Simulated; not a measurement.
Consider the hydrogen abstraction from a B–H bond: `NBF` + `F[C](F)F`• → `N[B]F`• + trifluoromethane.

Gas-phase electronic energies from the program, PBE0-D4/def2-TZVP geometries. CBS: MP2 limit from def2 TZ/QZ plus the TZ coupled-cluster correction, frozen cores. This one scheme is used for every species. Functionals use def2-TZVPP. B3LYP here is the variant with VWN-RPA as its local correlation; programs differ in this. HSE06 is defined as in plane-wave codes. Open shells (•) are unrestricted, without spin–orbit coupling. One conformer a species, not always the lowest.

```tsv
level	ΔE (kJ/mol)	difference from CCSD(T)/CBS
LDA (SPW92)	-2.1	-0.6
PBE-D4	2.4	3.9
revPBE-D4	2.4	3.9
BLYP-D4	8.5	10.0
r2SCAN-D4	3.3	4.8
B97M-V	3.4	4.9
PBE0-D4	1.7	3.2
r2SCANh-D4	3.5	5.0
r2SCAN0-D4	3.9	5.4
HSE06-D4	1.7	3.2
ωB97X-V	8.0	9.5
ωB97M-V	4.9	6.4
B2PLYP	5.0	6.5
PBE-QIDH	0.0	1.5
PBE	2.7	4.2
revPBE	3.9	5.4
BLYP	9.3	10.8
r2SCAN	3.3	4.8
PBE0	2.0	3.5
B3LYP	7.7	9.2
r2SCANh	3.6	5.1
r2SCAN0	4.0	5.5
HSE06	1.9	3.4
BHLYP	8.3	9.8
CAM-B3LYP	7.5	9.0
LC-ωPBE	3.9	5.4
RPA@PBE/def2-TZVPP	0.1	1.6
HF/def2-SVP	8.1	9.6
MP2/def2-SVP	0.3	1.8
CCSD/def2-SVP	5.0	6.5
HF/def2-TZVPP	7.7	9.2
MP2/def2-TZVPP	-5.6	-4.1
CCSD/def2-TZVPP	0.4	1.9
CCSD(T)/def2-TZVPP	-0.3	1.2
HF/def2-QZVPP	8.0	9.5
MP2/def2-QZVPP	-6.2	-4.7
SCS-MP2/def2-QZVPP	-3.5	-2.0
HF/CBS(def2)	8.1	9.6
MP2/CBS(def2)	-6.8	-5.3
CCSD/CBS(def2)	-0.9	0.6
CCSD(T)/CBS	-1.5	0
```

Largest T1 diagnostic among the species: 0.014.

At CCSD(T), def2-SVP lies +6.5 kJ/mol from the extrapolated value and def2-TZVPP +1.2 kJ/mol. Leaving LDA and LC-ωPBE aside and taking each functional with its dispersion term where it has one, the values spread over 8.5 kJ/mol, from PBE-QIDH to BLYP-D4. LDA lies −4.8 kJ/mol from PBE without D4. In def2-TZVPP, CCSD(T) changes the Hartree–Fock value by −8.0 kJ/mol (the triples alone add −0.6 kJ/mol) and MP2 changes it by −13.3 kJ/mol.

CCSD(T)/CBS has its own doubt, a few kJ/mol and more with outer-core shells, so smaller differences from it don't rank the levels.

Wall-clock times of runs on species here (4 to 6 atoms): LC-wPBE/def2-TZVPP single point, 0.7 s on 4 threads; revPBE-D4/def2-TZVPP single point (4 runs), 0.35 to 2 s each on 2 to 4 threads; r2SCAN0-D4/def2-TZVPP single point (4 runs), 0.75 to 4.6 s each on 2 to 4 threads; wB97X-V/def2-TZVPP single point (4 runs), 1.1 to 8 s each on 2 to 4 threads; MP2/def2-QZVPP single point (2 runs), 6.5 to 8.5 s each on 2 threads; CCSD(T)/def2-QZVPP single point (2 runs), 44 s to 2.8 min each on 2 to 4 threads. The processor was Arm Neoverse V2 (where recorded). Some hosts were shared, so the times are rough. The program was a development build.
